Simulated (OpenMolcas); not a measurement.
# triplet HCl at 6 levels

Aim: a comparison of 6 runs (ROHF/6-31G, UHF/6-31G, U-r2SCAN/6-31G, USVWN5/6-31G, ROMP2/6-31G, ROCCSD(T)/6-31G) of triplet HCl. 

Program for the calculation: OpenMolcas 26.06.

4 further runs of the same task are left out: 2 that didn't finish, 2 set aside as unsound or not needed.

## Step 1: The molecule

HCl: 2 atoms, total charge 0, spin state triplet. As SMILES of the parent species, `Cl`. The shape is that of a PBE0-D4/def2-TZVP optimisation. That shape belongs to the parent species and isn't relaxed for this state.

Bond lengths: Cl1–H2 1.279 Å.

## Step 2: A single-point energy at ROHF/6-31G (run 1)

The input, step1.input:

```
&GATEWAY
 BasLib = $CurrDir
 BasisSet
 Cl.6-31G....
 Cl1 0.546000 -0.178500 0.280800 angstrom
 End of Basis
 BasisSet
 H.6-31G....
 H2 -0.546000 0.178500 -0.280800 angstrom
 End of Basis

&SEWARD

&SCF
 UHF
 Spin = 3
 PrOrbitals = 1 1

&RASSCF
 FileOrb = $Project.UnaOrb
 Spin = 3
 Nactel = 2 0 0
 Inactive = 8
 Ras2 = 2
 OutOrbitals = Canonical
 OrbListing = Nothing
```

The basis set 6-31G is read from a file made from the Basis Set Exchange's data (not shown).

Launch:

```console
export MOLCAS_MEM=1860
pymolcas step1.input > step1.log
```

What it wrote:

```text
--- Start Module: gateway ---
[...]
--- Stop Module: gateway /rc=_RC_ALL_IS_WELL_ ---
[...]
      Basis functions           15
[...]
--- Start Module: scf ---
[...]
       Convergence after  19 Iterations
[...]
::    Total SCF energy                               -459.7711573410
[...]
      Total spin, S                                     1.0004281984
[...]
--- Stop Module: scf /rc=_RC_ALL_IS_WELL_ ---
--- Start Module: rasscf ---
[...]
      Number of active orbitals                  2
[...]
      Spin quantum number                      1.0
[...]
      Active orbitals                            2
[...]
      Number of CSFs                             1
[...]
      Number of root(s) required                 1
[...]
      Convergence after  7 iterations
[...]
      printout of CI-coefficients larger than  0.05 for root  1
      energy=    -459.770617
      conf/sym  11     Coeff  Weight
             1  uu   1.00000 1.00000
      Natural orbitals and occupation numbers for root  1
      sym 1:   1.000000   1.000000
      ************************************************************************************************************************
      *                                                    Final results                                                     *
[...]
::    RASSCF root number  1 Total energy:   -459.77061726
[...]
      Total electronic charge=   18.000000
      Total            charge=   -0.000000
[...]
      Dipole Moment (debye):
      Origin of the operator (angstrom)=    0.5154   -0.1685    0.2651
                   X=  1.3086E+00               Y= -4.2780E-01               Z=  6.7297E-01           Total=  1.5324E+00
      Quadrupole Moment (debye*angstrom):
[...]
--- Stop Module: rasscf /rc=_RC_ALL_IS_WELL_ ---
[...]
```

Run time: 2.4 s. Hardware: 1 thread of Arm Neoverse V1, shared host; peak memory 0.37 GiB.

## Step 3: A single-point energy at UHF/6-31G (run 2)

The input, mol.input:

```
* ClH Hartree-Fock

&GATEWAY
 BasLib=$CurrDir
 BasisSet
 Cl.6-31G....
 Cl1 0.546000 -0.178500 0.280800 angstrom
 End of Basis
 BasisSet
 H.6-31G....
 H2 -0.546000 0.178500 -0.280800 angstrom
 End of Basis

&SEWARD

&SCF
 UHF
 Spin=3
 Thresholds=1e-10 1e-07 1e-07 1e-05
 PrOrbitals=1 1
```

The basis set 6-31G is read from a file made from the Basis Set Exchange's data (not shown).

Launch:

```console
export MOLCAS_MEM=1860
pymolcas mol.input > mol.log
```

What it wrote:

```text
--- Start Module: gateway ---
[...]
--- Stop Module: gateway /rc=_RC_ALL_IS_WELL_ ---
--- Start Module: seward ---
[...]
      Basis functions           15
--- Stop Module: seward /rc=_RC_ALL_IS_WELL_ ---
--- Start Module: scf ---
[...]
       Convergence after  21 Iterations
[...]
::    Total SCF energy                               -459.7711573410
[...]
      Total spin, S                                     1.0004282025
[...]
      Total electronic charge=   18.000000
      Total            charge=   -0.000000
[...]
      Dipole Moment (debye):
      Origin of the operator (angstrom)=    0.5154   -0.1685    0.2651
                   X=  1.2969E+00               Y= -4.2399E-01               Z=  6.6699E-01           Total=  1.5188E+00
      Quadrupole Moment (debye*angstrom):
[...]
--- Stop Module: scf /rc=_RC_ALL_IS_WELL_ ---
[...]
```

It took 1.9 s on 1 thread of Arm Neoverse V1, shared host; peak memory 0.37 GiB.

Runs 3 to 4 aren't shown in full; the table further down has their settings and results.

## Step 4: The energy at ROMP2/6-31G (run 5)

The input, mol.inp:

```
&GATEWAY
 BasLib=$CurrDir
 BasisSet
 Cl.6-31G....
 Cl1 0.546000 -0.178500 0.280800 angstrom
 End of Basis
 BasisSet
 H.6-31G....
 H2 -0.546000 0.178500 -0.280800 angstrom
 End of Basis

&SEWARD

&SCF
 UHF
 Spin=3
 Thresholds=1e-10 1e-07 1e-07 1e-05
 PrOrbitals=1 1

&RASSCF
 FileOrb=$Project.UnaOrb
 Spin=3
 Nactel=2 0 0
 Inactive=8
 Ras2=2
 OutOrbitals=Canonical
 OrbListing=Nothing

&CASPT2
 IPEA=0.0
 Frozen=5
```

The basis set 6-31G is read from a file made from the Basis Set Exchange's data (not shown).

Launch:

```console
export MOLCAS_MEM=1860
pymolcas mol.inp > mol.log
```

What it wrote:

```text
--- Start Module: gateway ---
[...]
--- Stop Module: gateway /rc=_RC_ALL_IS_WELL_ ---
[...]
      Basis functions           15
[...]
       Convergence after  21 Iterations
[...]
::    Total SCF energy                               -459.7711573410
[...]
      Total spin, S                                     1.0004282025
[...]
--- Start Module: rasscf ---
[...]
      Number of active orbitals                  2
[...]
      Spin quantum number                      1.0
[...]
      Active orbitals                            2
[...]
      Number of CSFs                             1
[...]
      Number of root(s) required                 1
[...]
      Convergence after  7 iterations
[...]
      printout of CI-coefficients larger than  0.05 for root  1
      energy=    -459.770617
      conf/sym  11     Coeff  Weight
             1  uu   1.00000 1.00000
      Natural orbitals and occupation numbers for root  1
      sym 1:   1.000000   1.000000
      ************************************************************************************************************************
      *                                                    Final results                                                     *
[...]
::    RASSCF root number  1 Total energy:   -459.77061726
[...]
      Total electronic charge=   18.000000
      Total            charge=   -0.000000
[...]
      Dipole Moment (debye):
      Origin of the operator (angstrom)=    0.5154   -0.1685    0.2651
                   X=  1.3086E+00               Y= -4.2780E-01               Z=  6.7297E-01           Total=  1.5324E+00
      Quadrupole Moment (debye*angstrom):
[...]
--- Stop Module: rasscf /rc=_RC_ALL_IS_WELL_ ---
[...]
      E2 (Variational):          -0.0315923788
      Total energy:            -459.8022096380
[...]
      Reference weight:           0.98662
[...]
::    CASPT2 Root  1     Total energy:   -459.80220964
[...]
```

It took 2.7 s on 1 thread of Arm Neoverse V1, shared host; peak memory 0.37 GiB.

## Step 5: The energy at ROCCSD(T)/6-31G (run 6)

The input, mol.inp:

```
&GATEWAY
  BASLIB = $CurrDir
  BASISSET
  Cl.6-31G....
  Cl1 0.546000 -0.178500 0.280800 angstrom
  End of Basis
  BASISSET
  H.6-31G....
  H2 -0.546000 0.178500 -0.280800 angstrom
  End of Basis

&SEWARD

&SCF
  UHF
  SPIN = 3
  THRESHOLDS = 1e-10 1e-07 1e-07 1e-05
  PRORBITALS = 1 1

&RASSCF
  FILEORB = $Project.UnaOrb
  SPIN = 3
  NACTEL = 2 0 0
  INACTIVE = 8
  RAS2 = 2
  OUTORBITALS = Canonical
  ORBLISTING = Nothing

&MOTRA
  JOBIPH
  FROZEN = 5

&CCSDT
  CCT
  TRIPLES = 3
  ITERATIONS = 80
  ACCURACY = 1e-08
  EXTRAPOLATION = 5 4
```

The basis set 6-31G is read from a file made from the Basis Set Exchange's data (not shown).

Launch:

```console
export MOLCAS_MEM=1860
pymolcas mol.inp > mol.log
```

What it wrote:

```text
--- Start Module: gateway ---
[...]
--- Stop Module: gateway /rc=_RC_ALL_IS_WELL_ ---
[...]
      Basis functions           15
[...]
       Convergence after  21 Iterations
[...]
::    Total SCF energy                               -459.7711573410
[...]
      Total spin, S                                     1.0004282025
[...]
      Number of active orbitals                  2
[...]
      Spin quantum number                      1.0
[...]
      Active orbitals                            2
[...]
      Number of CSFs                             1
[...]
      Number of root(s) required                 1
[...]
      Convergence after  7 iterations
[...]
      printout of CI-coefficients larger than  0.05 for root  1
      energy=    -459.770617
      conf/sym  11     Coeff  Weight
             1  uu   1.00000 1.00000
      Natural orbitals and occupation numbers for root  1
      sym 1:   1.000000   1.000000
      ************************************************************************************************************************
      *                                                    Final results                                                     *
[...]
::    RASSCF root number  1 Total energy:   -459.77061726
[...]
      Total electronic charge=   18.000000
      Total            charge=   -0.000000
[...]
      Dipole Moment (debye):
      Origin of the operator (angstrom)=    0.5154   -0.1685    0.2651
                   X=  1.3086E+00               Y= -4.2780E-01               Z=  6.7297E-01           Total=  1.5324E+00
      Quadrupole Moment (debye*angstrom):
[...]
--- Start Module: motra ---
[...]
      Convergence after                    11  Iterations
      Total energy (diff) :    -459.80770782      -0.00000001
[...]
 METHOD                       : CCSD+T(CCSD)+<T3(1)WT1>+<T3(1)UT2> = CCSD(T)
[...]
       CCSD     =      -459.8077078212782
[...]
```

Run time: 2.6 s. Hardware: 1 thread of Arm Neoverse V1, shared host; peak memory 0.37 GiB.

## Step 6: All runs side by side

```csv
run,level,SCF convergence threshold,integration grid,energy (Eh),dipole moment (D),wall time
1,ROHF/6-31G,–,–,-459.770617,1.53,2.4 s
2,UHF/6-31G,1e-10,–,-459.771157,1.52,1.9 s
3,U-r2SCAN/6-31G,1e-10,UltraFine,-460.439263,1.55,14 s
4,USVWN5/6-31G,1e-10,UltraFine,-458.956888,1.55,4.8 s
5,ROMP2/6-31G,1e-10,–,-459.802210,–,2.7 s
6,ROCCSD(T)/6-31G,1e-10,–,-459.808043,–,2.6 s
```

## Step 7: What came out

```
             quantity          value
  run 6: total energy  -459.80804 Eh
run 6: (T) correction      -0.34 mEh
```

Over runs 1, 2, 3, 4 the dipole moment (its size) runs from 1.52 D (UHF/6-31G) to 1.55 D (USVWN5/6-31G). Totals of different functionals can't be ranked against each other. All runs together took 29 s, the longest 14 s.
